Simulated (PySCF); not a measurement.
Structure with atom numbers: `[F:1]/[CH:2]=[CH:3]/[CH:4]([F:5])[F:6]`. Each H is labelled by its parent atom.

GIAO PBE0/pcSseg-1 shifts (PySCF, gas phase, non-relativistic, equivalent atoms averaged), each against references optimised in the same way as the molecule (CFCl3, TMS).

On the GFN2-xTB geometry: F1 -118.5, F5/F6 -141.3, C2 165.4, C4 118.2, C3 113.9, H(C2) 7.37, H(C4) 6.71, H(C3) 5.65 ppm.

Task: What changes on the PBE0-D3(BJ)/def2-SVP geometry?

Result: 
```
atoms  δ (ppm)  change
   F1   -112.4    +6.1
F5/F6   -136.3    +5.0
   C2    164.3    -1.1
   C4    115.0    -3.2
   C3    112.5    -1.4
H(C2)     7.16   -0.21
H(C4)     6.30   -0.41
H(C3)     5.50   -0.15
```

Unscaled 19F shifts against computed CFCl3 carry errors that often reach 10 to 50 ppm.

Bonds between heavy atoms that differ most (equivalent bonds averaged): F1–C2 1.331 → 1.323 Å, C2–C3 1.320 → 1.328 Å, C3–C4 1.496 → 1.490 Å. Mean change of bonds to hydrogen: C–H +0.010 Å.

Cost: of two timed runs behind this (PBE0/pcSseg-1 NMR shielding; inputs of 9 atoms), the shorter took 7.7 s of wall time and the longer 13 s, on one thread of Arm Neoverse V1 (where recorded). Some hosts were shared with other jobs.
